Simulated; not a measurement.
Reactions of C$_{3}$H$_{7}$NO (`COCC=N`).

Isolated molecules relaxed with PBE0-D4/def2-TZVP; ΔE leaves out vibrations. CCSD(T)/CBS is the MP2 limit (def2-TZVPP, def2-QZVPP) plus CCSD(T) − MP2 in def2-TZVPP, frozen cores. This one scheme is used for every species. Triplets are unrestricted, without spin–orbit coupling. One conformer a species, not always the lowest.

| reaction | HF/CBS(def2) (kJ/mol) | CCSD(T)/CBS(def2) (kJ/mol) |
| --- | --- | --- |
| `COCC=N` → `CN(C)C=O` | -113 | -115 |
| `COCC=N` → `NCC1CO1` | 37 | 17 |
| `COCC=N` → `[CH2]` (triplet) + `COC=N` | 223 | 368 |
| `COCC=N` → `CNC(C)=O` | -159 | -157 |
| `COCC=N` → `C=C(O)NC` | -50 | -58 |
| `COCC=N` + `N=C=N` → `COCN=C=N` + `C=N` | 25 | 27 |
| `COCC=N` + NH₃ → `N=CCN` + CH₃OH | -10 | -7 |
| `COCC=N` → `C/C=C(\N)O` | -62 | -79 |
| `COCC=N` + H₂S → `N=CCS` + CH₃OH | -19 | -26 |
| `COCC=N` → `[CH2]` (triplet) + `N=CCO` | 239 | 375 |

Largest T1 diagnostic: 0.017, for `N=C=N`.

Wall-clock times of runs on species here: CCSD(T)/def2-TZVPP single point (17 runs), 0.3 s to 4.8 min each. They ran on 2 to 4 threads of various AMD EPYC and Arm Neoverse processors (where recorded). Some shared hosts; development build.
